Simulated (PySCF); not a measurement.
The PySCF input, for pyrrole held as a septet at a non-planar geometry (a highly excited state, as the ground state is a singlet):
```python
from pyscf import gto, scf, dft

mol = gto.M(
    atom='''
C    -0.09069040   -1.14311339    0.47325266
C    -1.15216424   -0.34005161    0.23457278
C    -0.67499638    0.88543262   -0.32672686
N     0.71043910    0.77413531   -0.61033352
C     1.12254364   -0.38214900    0.11911854
H    -0.07267688   -2.13288630    0.88218847
H    -2.19048226   -0.55092279    0.40676778
H    -1.16843698    1.83898066   -0.33881735
H     1.26577454    1.61382546   -0.47662462
H     1.96459216   -0.30865605    0.79751756
''',
    basis='pcseg-1',
    spin=6,
    verbose=4,
)

mf = dft.UKS(mol)
mf.xc = 'm062x'
mf = mf.density_fit(auxbasis='def2-universal-jkfit')
mf.kernel()
```

### Question
Estimate the number of basis functions that DF-M062X/pcseg-1 run with PySCF returns for this input.

### Answer
95

### Question
Give the nuclear repulsion energy at the level DF-M062X/pcseg-1.

### Answer
158.0993 Eh

### Question
Give the <S^2> at the level DF-M062X/pcseg-1.

### Answer
12.012

### Question
Predict the Mulliken (on the basis functions themselves) charges in atom order from DF-M062X/pcseg-1.

### Answer
C1 -0.13, C2 -0.10, C3 0.11, N4 0.11, C5 0.15, H6 0.11, H7 0.11, H8 0.06, H9 -0.49, H10 0.06

These values belong to the state on which the SCF converged, which isn't shown to be the lowest septet.

### Question
Roughly what does it cost on one core?

### Answer
about 27 core-seconds (a rough figure).
